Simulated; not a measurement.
Reaction (hydrogenolysis of a C–N bond): `NC(N)=C=S` + H₂ → `NC=C=S` + NH₃

Gas-phase electronic energies from the program, PBE0-D4/def2-TZVP geometries. CCSD(T)/CBS adds triple-zeta CCSD(T) − MP2 to the extrapolated MP2 energy (def2 sets, frozen cores). This one scheme is used for every species. Functionals use def2-TZVPP. HSE06 is defined as in plane-wave codes. Each species was taken in one conformer, which may not be the lowest.

Question: Is it downhill or uphill in electronic energy at CCSD(T)/CBS, and by how much? (An estimate is asked.)

Answer: the program gave: Downhill: ΔE = -70.8 kJ/mol.

Question: What do these levels give: PBE0-D4, r2SCANh-D4, HSE06-D4, ωB97M-V, PBE-QIDH, r2SCANh, r2SCAN0, CAM-B3LYP, LC-ωPBE, CCSD/def2-SVP, CCSD(T)/def2-TZVPP, MP2/CBS(def2)? (Estimate.)

Answer: The calculation gave: PBE0-D4 -64.6, r2SCANh-D4 -64.5, HSE06-D4 -64.7, ωB97M-V -68.8, PBE-QIDH -69.1, r2SCANh -66.0, r2SCAN0 -68.5, CAM-B3LYP -72.2, LC-ωPBE -71.0, CCSD/def2-SVP -64.5, CCSD(T)/def2-TZVPP -70.9, MP2/CBS(def2) -68.2 kJ/mol.

Largest T1 diagnostic among the species: 0.017.

In def2-TZVPP, CCSD(T) changes the Hartree–Fock value by +14.2 kJ/mol (the triples alone add +4.4 kJ/mol) and MP2 changes it by +16.8 kJ/mol. From BLYP to BHLYP (50 % exact exchange), in def2-TZVPP and without D4, ΔE moves by −6.0 kJ/mol. The D4 term adds +8.0 kJ/mol with B3LYP and +4.4 kJ/mol with PBE0; it sums over pairs of atoms, weighted by their polarisabilities, and B3LYP, whose exchange is more repulsive, gets the larger term.

B3LYP here is the variant with VWN-RPA as its local correlation; programs differ in this.

Wall-clock times of runs on species here (2 to 9 atoms): CCSD(T)/def2-SVP single point (4 runs), 0.1 to 7 s each; LC-wPBE/def2-TZVPP single point (3 runs), 0.75 to 3.9 s each; wB97M-V/def2-TZVPP single point (4 runs), 0.15 to 18 s each; PBE0-D4/def2-TZVP vibrational analysis (4 runs), 0.15 s to 3.1 min each. They ran on 2 threads of various AMD EPYC, Arm Neoverse and Intel Xeon processors (where recorded). Some hosts were shared, so the times are rough. The program was a development build.
